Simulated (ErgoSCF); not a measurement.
# A workflow on AlCl (SMILES [Al][Cl])


Program for the calculation: ErgoSCF 3.8.

## 1. The structure to begin with

The species is AlCl (2 atoms), meant as a singlet with charge 0. As SMILES, `[Al][Cl]`. The bond length is the measured one.

Bond lengths: Al1–Cl2 2.130 Å.

## 2. The excited states at BLYP/def2-SVP (run 4)

File ergo.in:

```
# AlCl
set_nthreads("env")
molecule_inline Angstrom
Al       0.000000       0.000000       0.000000
Cl       0.000000       0.000000       2.130113
EOF
basis = "def2-SVP"
scf.use_diagonalization = 1
tmpdir = "."
lr.max_iterations = 40
scf.output_mulliken_pop = 1
scf.max_number_of_iterations = 70
scf.convergence_threshold = 1e-05
get_excited_state "BLYP" 4
```

The basis set def2-SVP is read from a file made from the Basis Set Exchange's data (not shown).

Run with:

```console
ergo ergo.in
```

Output:

```text
[...]
INDF Weighted mixed functional:
[...]
INSC Energy   1 =       -430.47626074453
[...]
INDE E_LUMO =         -0.07509076673
[...]
INSC Energy  14 =       -702.45997684142  ( diff     -0.000000001954504 )
[...]
RESC CONVERGED after  14 iterations.
RESC FINAL ENERGY:       -702.45997684142
[...]
INSC SCF: dipole_moment_x [atomic units] =      -0.00000000
INSC SCF: dipole_moment_y [atomic units] =      -0.00000000
INSC SCF: dipole_moment_z [atomic units] =      -0.37684553
[...]
```

The script printed:

```text
Inline main molecule with 2 atoms.
Step  1: ssize:   8 |r|=     0.123324 shift=  0.183847
Step  2: ssize:  16 |r|=    0.0366576 shift=  0.171584
Step  3: ssize:  24 |r|=   0.00739451 shift=  0.171104
STATE 1 TRANSITION MOMENT:          0.000875919 ENERGY             4.654929 eV
STATE 2 TRANSITION MOMENT:              1.24144 ENERGY             4.654929 eV
STATE 3 TRANSITION MOMENT:         -3.09308e-15 ENERGY             5.455849 eV
STATE 4 TRANSITION MOMENT:          4.70631e-15 ENERGY             5.544012 eV
STATE 1 TRANSITION MOMENT:             -1.24144 ENERGY             4.654929 eV
STATE 2 TRANSITION MOMENT:          0.000919862 ENERGY             4.654929 eV
STATE 3 TRANSITION MOMENT:         -2.80981e-15 ENERGY             5.455849 eV
STATE 4 TRANSITION MOMENT:          1.26325e-15 ENERGY             5.544012 eV
STATE 1 TRANSITION MOMENT:          7.42826e-15 ENERGY             4.654929 eV
STATE 2 TRANSITION MOMENT:         -4.93227e-13 ENERGY             4.654929 eV
STATE 3 TRANSITION MOMENT:         -2.07537e-07 ENERGY             5.455849 eV
STATE 4 TRANSITION MOMENT:         -2.80475e-07 ENERGY             5.544012 eV
Eigenvalue  1:     0.171065483 Tran.Mom.:      1.24143776
Eigenvalue  2:     0.171065483 Tran.Mom.:      1.24143776
Eigenvalue  3:     0.200498741 Tran.Mom.:  2.07536566e-07
Eigenvalue  4:     0.203738686 Tran.Mom.:  2.80475367e-07
```

Wall time 5.1 s (1 thread of Intel Xeon Platinum 8259CL at 2.50GHz (Skylake/Cascade Lake), shared host); peak memory 0.26 GiB.

The roots found:

| excited state | energy (eV) | strength |
| --- | --- | --- |
| 1 | 4.655 | 0.1758 |
| 2 | 4.655 | 0.1758 |
| 3 | 5.456 | 0.0000 |
| 4 | 5.544 | 0.0000 |

## 3. The excited states at BLYP/def2-SVP (run 5)

Edit ergo.in of step 2 so:

```diff
@@ -12,3 +12,3 @@
 scf.max_number_of_iterations = 70
-scf.convergence_threshold = 1e-05
+scf.convergence_threshold = 1e-06
 get_excited_state "BLYP" 4
```

The basis set def2-SVP is read from a file made from the Basis Set Exchange's data (not shown).

Run with:

```console
ergo ergo.in
```

Output:

```text
[...]
INDF Weighted mixed functional:
[...]
INSC Energy   1 =       -430.47626074453
[...]
INDE E_LUMO =         -0.07509118577
[...]
INSC Energy  15 =       -702.45997684148  ( diff     -0.000000000051841 )
[...]
RESC CONVERGED after  15 iterations.
RESC FINAL ENERGY:       -702.45997684148
[...]
INSC SCF: dipole_moment_x [atomic units] =      -0.00000000
INSC SCF: dipole_moment_y [atomic units] =       0.00000000
INSC SCF: dipole_moment_z [atomic units] =      -0.37689973
[...]
```

On the terminal:

```text
Inline main molecule with 2 atoms.
Step  1: ssize:   8 |r|=     0.123323 shift=  0.183846
Step  2: ssize:  16 |r|=    0.0366575 shift=  0.171584
Step  3: ssize:  24 |r|=   0.00739465 shift=  0.171103
STATE 1 TRANSITION MOMENT:           0.00491546 ENERGY             4.654917 eV
STATE 2 TRANSITION MOMENT:              1.24141 ENERGY             4.654917 eV
STATE 3 TRANSITION MOMENT:         -4.51138e-15 ENERGY             5.455767 eV
STATE 4 TRANSITION MOMENT:          8.21545e-16 ENERGY             5.543932 eV
STATE 1 TRANSITION MOMENT:             -1.24141 ENERGY             4.654917 eV
STATE 2 TRANSITION MOMENT:           0.00463395 ENERGY             4.654917 eV
STATE 3 TRANSITION MOMENT:         -8.31248e-16 ENERGY             5.455767 eV
STATE 4 TRANSITION MOMENT:         -6.45669e-17 ENERGY             5.543932 eV
STATE 1 TRANSITION MOMENT:         -2.19571e-13 ENERGY             4.654917 eV
STATE 2 TRANSITION MOMENT:         -7.22224e-14 ENERGY             4.654917 eV
STATE 3 TRANSITION MOMENT:          8.60019e-07 ENERGY             5.455767 eV
STATE 4 TRANSITION MOMENT:          1.16158e-06 ENERGY             5.543932 eV
Eigenvalue  1:     0.171065028 Tran.Mom.:      1.24142062
Eigenvalue  2:     0.171065028 Tran.Mom.:      1.24142062
Eigenvalue  3:     0.200495743 Tran.Mom.:  8.60018537e-07
Eigenvalue  4:     0.203735758 Tran.Mom.:  1.16157927e-06
```

Run time: 5.4 s. Hardware: 1 thread of Intel Xeon Platinum 8259CL at 2.50GHz (Skylake/Cascade Lake), shared host; peak memory 0.27 GiB.

The roots found:

| excited state | energy (eV) | strength |
| --- | --- | --- |
| 1 | 4.655 | 0.1758 |
| 2 | 4.655 | 0.1758 |
| 3 | 5.456 | 0.0000 |
| 4 | 5.544 | 0.0000 |

## 4. The excited states at BLYP/def2-SVP (run 6)

Edit ergo.in of step 3 so:

```diff
@@ -12,3 +12,3 @@
 scf.max_number_of_iterations = 70
-scf.convergence_threshold = 1e-06
+scf.convergence_threshold = 2e-07
 get_excited_state "BLYP" 4
```

The basis set def2-SVP is read from a file made from the Basis Set Exchange's data (not shown).

Run with:

```console
ergo ergo.in
```

Output:

```text
[...]
INDF Weighted mixed functional:
[...]
INSC Energy   1 =       -430.47626074453
[...]
INDE E_LUMO =         -0.07509084548
[...]
INSC Energy  16 =       -702.45997684148  ( diff     -0.000000000001478 )
[...]
RESC CONVERGED after  16 iterations.
RESC FINAL ENERGY:       -702.45997684148
[...]
INSC SCF: dipole_moment_x [atomic units] =       0.00000000
INSC SCF: dipole_moment_y [atomic units] =      -0.00000000
INSC SCF: dipole_moment_z [atomic units] =      -0.37689303
[...]
```

The script printed:

```text
Inline main molecule with 2 atoms.
Step  1: ssize:   8 |r|=     0.123323 shift=  0.183847
Step  2: ssize:  16 |r|=    0.0366575 shift=  0.171584
Step  3: ssize:  24 |r|=   0.00739463 shift=  0.171104
STATE 1 TRANSITION MOMENT:          -0.00183481 ENERGY             4.654919 eV
STATE 2 TRANSITION MOMENT:              1.24142 ENERGY             4.654919 eV
STATE 3 TRANSITION MOMENT:          -1.8886e-15 ENERGY             5.455777 eV
STATE 4 TRANSITION MOMENT:          3.46647e-15 ENERGY             5.543942 eV
STATE 1 TRANSITION MOMENT:             -1.24142 ENERGY             4.654919 eV
STATE 2 TRANSITION MOMENT:          -0.00199336 ENERGY             4.654919 eV
STATE 3 TRANSITION MOMENT:         -2.23832e-15 ENERGY             5.455777 eV
STATE 4 TRANSITION MOMENT:         -1.44262e-15 ENERGY             5.543942 eV
STATE 1 TRANSITION MOMENT:          3.77009e-13 ENERGY             4.654919 eV
STATE 2 TRANSITION MOMENT:           2.2644e-13 ENERGY             4.654919 eV
STATE 3 TRANSITION MOMENT:          4.19891e-07 ENERGY             5.455777 eV
STATE 4 TRANSITION MOMENT:         -5.67151e-07 ENERGY             5.543942 eV
Eigenvalue  1:     0.171065112 Tran.Mom.:      1.24142248
Eigenvalue  2:     0.171065112 Tran.Mom.:      1.24142248
Eigenvalue  3:     0.200496102 Tran.Mom.:  4.19890984e-07
Eigenvalue  4:     0.203736108 Tran.Mom.:  5.67151082e-07
```

Wall time 5.4 s (1 thread of Intel Xeon Platinum 8259CL at 2.50GHz (Skylake/Cascade Lake), shared host); peak memory 0.27 GiB.

The roots found:

| excited state | energy (eV) | strength |
| --- | --- | --- |
| 1 | 4.655 | 0.1758 |
| 2 | 4.655 | 0.1758 |
| 3 | 5.456 | 0.0000 |
| 4 | 5.544 | 0.0000 |

## 5. Outcome

| quantity | value |
| --- | --- |
| run 4, BLYP/def2-SVP: total energy | -702.45998 Eh |
| run 4, BLYP/def2-SVP: dipole moment | 0.96 D |
| run 4, BLYP/def2-SVP: lowest excitation energy | 4.65 eV |

The brightest of the 4 transitions from the ground state lies at 4.65 eV (266 nm, f = 0.352, degenerate roots summed).
